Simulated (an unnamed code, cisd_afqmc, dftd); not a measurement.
Species: C2H4Cl, charge 0, doublet. C2H4Cl (SMILES C[CH]Cl, doublet).
B3LYP-D3(BJ)/def2-TZVP minimum from the unnamed code:
```xyz
7

C      0.0564     0.7313    -0.1308
C      1.5231     0.6764     0.0481
Cl    -0.8683    -0.7044     0.0493
H     -0.4610     1.5395    -0.6239
H      1.9378     1.6857     0.0383
H      1.7926     0.1987     0.9939
H      2.0151     0.1039    -0.7502
```
Charge 0, spin multiplicity 2.

Wanted: enthalpy of formation at 298 K (by atomisation, with harmonic B3LYP-D3(BJ) thermal terms and the atoms' measured values of the G2/97 table; no spin-orbit terms), in kcal/mol. UHF or UKS for unpaired electrons; spin-orbit terms are left out. Cores are frozen in correlated methods. Rows without X2C or -DK are non-relativistic. AFQMC is phaseless with a CISD trial state; ± is one standard error, without the phaseless bias. Outlying blocks are dropped, and bars are widened where a walk drifts. Over all cases where full CI ran beside it in this data, AFQMC minus full CI had a median of +0.1 mEh and passed +0.4 mEh in a tenth of the cases. CBS(X,Y): correlation extrapolated as X^-3, Hartree-Fock from the larger set. A bracket is a step between two methods taken in the basis named. The functionals are non-relativistic, so their misses hold any scalar relativity. 'core' is core correlation in cc-pwCVTZ (1s frozen past Ne), 'X2C' scalar relativity in cc-pVTZ-DK, both at CCSD(T). For partners of very few electrons the exact lower level stands in for a higher one.

| level | program | enthalpy of formation at 298 K (kcal/mol) | difference against the last row |
|---|---|---|---|
| HF/cc-pV(Q+d)Z | unnamed code | 163.3 | 146.4 |
| r2SCAN-D3(BJ)/def2-TZVPD | unnamed code + dftd3 | 11.0 | -5.9 |
| r2SCAN/def2-TZVPD | unnamed code | 11.7 | -5.2 |
| B3LYP-D3(BJ)/def2-TZVPD | unnamed code + dftd3 | 16.0 | -0.9 |
| r2SCANh/def2-TZVPD | unnamed code | 14.5 | -2.4 |
| CCSD/cc-pV(D+d)Z | unnamed code | 66.8 | 49.9 |
| CCSD(T)/CBS(cc-pV(T+d)Z,cc-pV(Q+d)Z) + core + X2C | unnamed code | 17.3 | 0.4 |
| AFQMC/CISD/cc-pV(D+d)Z | cisd_afqmc | 60.8 ± 0.3 | 43.9 |
| CCSD(T)/CBS(cc-pV(T+d)Z,cc-pV(Q+d)Z) + [CCSDT(Q) - CCSD(T)]/cc-pV(D+d)Z + core + X2C | unnamed code | 16.9 | 0.0 |
